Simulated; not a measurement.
Input (wB97X-V/def2-TZVPD):

Input:
```yaml
crystal:
  periodic: [false, false, false]
  atoms:
    - {symbol: O, position_ang: [0.40729498, 1.27979630, 0.29460394]}
    - {symbol: C, position_ang: [0.08163148, 0.13868104, 0.03256419]}
    - {symbol: N, position_ang: [0.99861611, -0.84680311, -0.18123877]}
    - {symbol: C, position_ang: [-1.37105389, -0.27916763, -0.07797619]}
    - {symbol: H, position_ang: [0.73494507, -1.78997243, -0.39805759]}
    - {symbol: H, position_ang: [-1.84573602, 0.32224419, -0.85323023]}
    - {symbol: H, position_ang: [-1.50787858, -1.33524955, -0.31016180]}
    - {symbol: H, position_ang: [-1.86875914, -0.05203685, 0.86465332]}
    - {symbol: H, position_ang: [1.97529047, -0.61281436, -0.11889194]}
basis:
  gaussian:
    orbitals: def2-TZVPD
hamiltonian:
  xc: {name: wB97X-V}
total_charge: 1
magnetization: {spin_polarized: true, initial_magnetization: 1}
```

Output:

```
WARN dft: RAYON_NUM_THREADS=4 ignored (pool sized by the plan → 4); use --threads N
Functional definition: wB97X-V
integrals: 0.12 GiB planned
966 factors; their error is unknown
integrals: 0.15 GiB planned
365 factors; integrals over basis functions are off by at most 1.6e-5 eV
mean field: 1.55 GiB planned
mean field evaluation 1: about -5674.7834 eV, gradient 4.7e1 eV
mean field evaluation 2: about -5673.7348 eV, gradient 5.2e1 eV
mean field evaluation 4: about -5683.1717 eV, gradient 2.8e0 eV
mean field evaluation 8: about -5683.2832 eV, gradient 2.3e-1 eV
mean field evaluation 16: about -5683.2803 eV, gradient 1.3e-2 eV
mean field evaluation 32: about -5683.2915 eV, gradient 7.2e0 eV
mean field -5683.85233277 eV, -208.8777205757 hartree, gradient 1.3e-5 eV, S^2 0.755108; 2 other end points of the search recorded, 0 dependent functions left out
reference -5683.85233101 eV, -208.8777205112 hartree; 16, 15 occupied and 180, 181 virtual orbitals, 966 factors
Total energy: -5683.85233101 eV, -208.8777205112 hartree
```
